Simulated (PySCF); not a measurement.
PySCF input (M06-2X/def2-TZVPD):

```python
from pyscf import gto, scf, dft

mol = gto.M(
    atom='''
    S    -0.00000000   -0.00000000   -0.07936290
    H     0.00000000    0.00000000    1.26980637
    ''',
    basis='def2-tzvpd',
    charge=-1,
    spin=0,
    verbose=4,
)

mf = dft.RKS(mol, xc='m062x').density_fit(auxbasis='def2-universal-jkfit')
mf.grids.level = 4
mf.conv_tol = 1e-9
mf.max_cycle = 100
mf.max_memory = 1500
mf.kernel()
if not mf.converged:
    mf = mf.newton()
    mf.kernel(mf.make_rdm1())
mf.analyze()
```

End of the output:

```
Extra cycle  E= -398.816812750376  delta_E= -7.5e-12  |g|= 2.35e-06  |ddm|= 8.93e-06
converged SCF energy = -398.816812750376
**** SCF Summaries ****
Total Energy =                        -398.816812750375959
Nuclear Repulsion Energy =               6.275591627372302
One-electron Energy =                 -568.127790936688825
Two-electron Energy =                  163.035386558940530
Two-electron Coulomb Energy =          189.246955565283542
DFT Exchange-Correlation Energy =      -26.211569006343019
HOMO-LUMO gap [eV] =                     5.985321281075173
**** MO energy ****
MO #1   energy= -89.6116845647152  occ= 2
MO #2   energy= -7.96928018564884  occ= 2
MO #3   energy= -5.88926023615432  occ= 2
MO #4   energy= -5.88555590723971  occ= 2
MO #5   energy= -5.88555590723971  occ= 2
MO #6   energy= -0.501563150127726 occ= 2
MO #7   energy= -0.180726997983935 occ= 2
MO #8   energy= -0.0415333912608667 occ= 2
MO #9   energy= -0.0415333912608321 occ= 2
MO #10  energy= 0.178423110648922  occ= 0
MO #11  energy= 0.202382627550887  occ= 0
MO #12  energy= 0.2023826275509    occ= 0
MO #13  energy= 0.207767143778211  occ= 0
MO #14  energy= 0.310579674018246  occ= 0
MO #15  energy= 0.355873745422327  occ= 0
MO #16  energy= 0.355873745422336  occ= 0
MO #17  energy= 0.372134459578841  occ= 0
MO #18  energy= 0.372134609526994  occ= 0
MO #19  energy= 0.424539922073304  occ= 0
MO #20  energy= 0.45145941559597   occ= 0
MO #21  energy= 0.472899810471477  occ= 0
MO #22  energy= 0.4728998104715    occ= 0
MO #23  energy= 0.609679276195966  occ= 0
MO #24  energy= 0.676347588763453  occ= 0
MO #25  energy= 0.676347588763455  occ= 0
MO #26  energy= 0.713332278716965  occ= 0
MO #27  energy= 0.774998093587534  occ= 0
MO #28  energy= 0.774998093587542  occ= 0
MO #29  energy= 0.801754538366656  occ= 0
MO #30  energy= 0.801756393975601  occ= 0
MO #31  energy= 0.981381096603862  occ= 0
MO #32  energy= 1.19433295259938   occ= 0
MO #33  energy= 1.7358441712899    occ= 0
MO #34  energy= 1.73584417128991   occ= 0
MO #35  energy= 1.84197590059762   occ= 0
MO #36  energy= 1.89876825714528   occ= 0
MO #37  energy= 1.8987682571453    occ= 0
MO #38  energy= 1.9073255168138    occ= 0
MO #39  energy= 1.9073274281291    occ= 0
MO #40  energy= 1.95984039141956   occ= 0
MO #41  energy= 1.95984323356727   occ= 0
MO #42  energy= 1.98061273256815   occ= 0
MO #43  energy= 1.98061273256816   occ= 0
MO #44  energy= 2.05942923553502   occ= 0
MO #45  energy= 2.16612027390185   occ= 0
MO #46  energy= 2.16612027390187   occ= 0
MO #47  energy= 2.24929984584303   occ= 0
MO #48  energy= 2.45652477449636   occ= 0
MO #49  energy= 2.45652477449638   occ= 0
MO #50  energy= 2.8996471974667    occ= 0
MO #51  energy= 3.1868640497452    occ= 0
MO #52  energy= 9.24175741579323   occ= 0
MO #53  energy= 9.24175741579327   occ= 0
MO #54  energy= 9.32586218251184   occ= 0
MO #55  energy= 19.2930927229916   occ= 0
 ** Mulliken pop on meta-lowdin orthogonal AOs  **
 ** Mulliken pop  **
pop of  0 S 1s            1.99999
pop of  0 S 2s            1.99973
pop of  0 S 3s            1.83255
pop of  0 S 4s            0.00822
pop of  0 S 5s            0.00042
pop of  0 S 6s            0.00010
pop of  0 S 2px           1.99997
pop of  0 S 2py           1.99997
pop of  0 S 2pz           1.99994
pop of  0 S 3px           1.94661
pop of  0 S 3py           1.94661
pop of  0 S 3pz           1.18484
pop of  0 S 4px           0.03437
pop of  0 S 4py           0.03437
pop of  0 S 4pz           0.00228
pop of  0 S 5px           0.00474
pop of  0 S 5py           0.00474
pop of  0 S 5pz           0.00069
pop of  0 S 6px           0.00042
pop of  0 S 6py           0.00042
pop of  0 S 6pz           0.00004
pop of  0 S 7px           0.00022
pop of  0 S 7py           0.00022
pop of  0 S 7pz           0.00002
pop of  0 S 3dxy          0.00000
pop of  0 S 3dyz          0.00117
pop of  0 S 3dz^2         0.01130
pop of  0 S 3dxz          0.00117
pop of  0 S 3dx2-y2       0.00000
pop of  0 S 4dxy          0.00000
pop of  0 S 4dyz          0.00002
pop of  0 S 4dz^2         0.00034
pop of  0 S 4dxz          0.00002
pop of  0 S 4dx2-y2       0.00000
pop of  0 S 5dxy          0.00000
pop of  0 S 5dyz          0.00001
pop of  0 S 5dz^2         0.00035
pop of  0 S 5dxz          0.00001
pop of  0 S 5dx2-y2       0.00000
pop of  0 S 4f-3          0.00000
pop of  0 S 4f-2          0.00000
pop of  0 S 4f-1          0.00035
pop of  0 S 4f+0          0.00048
pop of  0 S 4f+1          0.00035
pop of  0 S 4f+2          0.00000
pop of  0 S 4f+3          0.00000
pop of  1 H 1s            0.94883
pop of  1 H 2s            0.00484
pop of  1 H 3s            0.00067
pop of  1 H 2px           0.00680
pop of  1 H 2py           0.00680
pop of  1 H 2pz           0.00151
pop of  1 H 3px           0.00531
pop of  1 H 3py           0.00531
pop of  1 H 3pz           0.00285
 ** Mulliken atomic charges  **
charge of    0S =     -1.01708
charge of    1H =      0.01708

WARN: System has nonzero charge -1; the dipole moment is origin-dependent.
Location of origin: [0. 0. 0.]

Dipole moment(X, Y, Z, Debye): -0.00000, -0.00000,  0.52157
```
